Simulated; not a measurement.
Molecule: CH$_{2}$N, charge 0, multiplicity 2. It need not be the lowest isomer of its formula. 
Geometry from a B3LYP-D3(BJ)/def2-TZVP optimisation:
```xyz
4

C     -0.0120     0.0143    -0.5005
N      0.0177    -0.0210     0.7362
H      0.8654     0.3150    -1.0886
H     -0.9171    -0.2537    -1.0620
```
Charge 0, spin multiplicity 2.

Basis-set convergence of Hartree-Fock and MP2 correlation energies (hartree) with the program. Valence correlation only, unless marked. Open shells are spin-unrestricted. No spin-orbit coupling. No relativistic terms.

The UHF reference is spin-contaminated (<S^2> 0.18 over the pure value in the largest basis). 

```json
[
 {"basis": "aug-cc-pVDZ", "functions": "64", "E(HF)": "-93.44614", "E(corr, MP2)": "-0.25839"},
 {"basis": "aug-cc-pVTZ", "functions": "138", "E(HF)": "[?]", "E(corr, MP2)": "[?]"}
]
```

Question: Fill in the missing entries.

Answer: 
- aug-cc-pVTZ, E(HF): -93.46725
- aug-cc-pVTZ, E(corr, MP2): -0.31485
